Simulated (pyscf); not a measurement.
Optimised with ωB97X-D3(BJ)/def2-SVP in PySCF.

Problem. For H₂C=S + H• -> •HC=S + H₂, a hydrogen abstraction (doublet surface; C–H broken, H–H formed), PBE/def2-TZVP gives ΔE‡ = 4.1 kJ/mol and ΔE = -43.3 kJ/mol (zero: the separated reactants). In which direction and how far do r²SCAN/def2-TZVP, PBE0-D3(BJ)/def2-TZVP, ωB97M-D3(BJ)/def2-TZVP move these?

Solution. r²SCAN: ΔE‡ = 1.9 kJ/mol, ΔE = -54.6 kJ/mol; PBE0-D3(BJ): ΔE‡ = 20.5 kJ/mol, ΔE = -35.2 kJ/mol; ωB97M-D3(BJ): ΔE‡ = 34.8 kJ/mol, ΔE = -39.3 kJ/mol. PBE's barrier lies among them. Its reaction energy lies among theirs. The same reactants have a far more exothermic exit, addition to H₃C–S• (no saddle found, reaction energy -242.7 kJ/mol at ωB97M-D3(BJ)/def2-TZVP, against -39.3 kJ/mol here). One saddle was located; it need not be the lowest between these sides. The angle at the transferred H is 179°.
